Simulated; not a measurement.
Reaction: CHO (SMILES [CH]=O, doublet) → CHO+ (parent SMILES [CH]=O, singlet) + e-
Each species at its own B3LYP-D3(BJ)/def2-TZVP minimum.

Total energies in hartree. Open shells are spin-unrestricted; no spin-orbit coupling. Correlated methods leave the cores frozen. No relativity.

```csv
species,HF/cc-pVTZ,CCSD(T)/cc-pVTZ,HF/cc-pVQZ,CCSD(T)/cc-pVQZ,CCSDT(Q)/cc-pVTZ
"1: CHO (SMILES [CH]=O, doublet)",-113.29288,-113.68392,-113.30180,-113.71777,-113.68539
"2: CHO+ (parent SMILES [CH]=O, singlet)",-113.01112,-113.39194,-113.01959,-113.42323,-113.39323
```

Work out the adiabatic ionisation energy (0 K, harmonic B3LYP-D3(BJ) zero-point energies) in eV: take Hartree-Fock from cc-pVQZ, extrapolate the CCSD(T) correlation energy as X^-3 (X = 3, 4), and add CCSDT(Q) - CCSD(T) in cc-pVTZ. The further terms named in the bracket sum to +0.00348 hartree. 1 hartree = 27.211 eV.


Species 1: correlation (64·(-0.41597) - 27·(-0.39104))/37 = -0.43416; step -0.00147; E1 = -113.30180 + (-0.43416) + (-0.00147) = -113.73743
Species 2: correlation (64·(-0.40364) - 27·(-0.38082))/37 = -0.42029; step -0.00129; E2 = -113.01959 + (-0.42029) + (-0.00129) = -113.44117
-1·E1 +1·E2 +0.00348 = 0.29974 hartree = 8.16 eV. Measured: 8.12 eV (CCCBDB table in ASE). The composite differs from it by +0.04 eV; core, relativistic and spin-orbit terms are not in it.
